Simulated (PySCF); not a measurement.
Rock-salt SnTe (cubic form, which distorts at low temperature), treated with PBE (PySCF, GTH pseudopotentials, Gaussian basis, DZ basis).

The same calculation (at the measured cell, 31.495 Å³/atom) with different numerical settings:

```
run  k mesh  gap on the mesh (eV)  total energy (eV/atom)
---  ------  --------------------  ----------------------
1     2×2×2                 0.178               -157.9288
2     3×3×3                 1.578               -158.9398
3     4×4×4                 0.101               -158.8914
4     5×5×5                 0.921               -158.8958
```

In the column total energy (eV/atom) the first row differs from the last by +0.9670 and the next to last by +0.0044.

The meshes are centred on Γ. The even ones contain the L point, where the band edges lie; the odd ones miss it and so give far too large a gap. The last row is thus no converged limit for the gap, and the basis stays fixed throughout.

Spin–orbit coupling is not included.

Note: symmetry holds this phase in the static calculation, where it need not be a minimum.
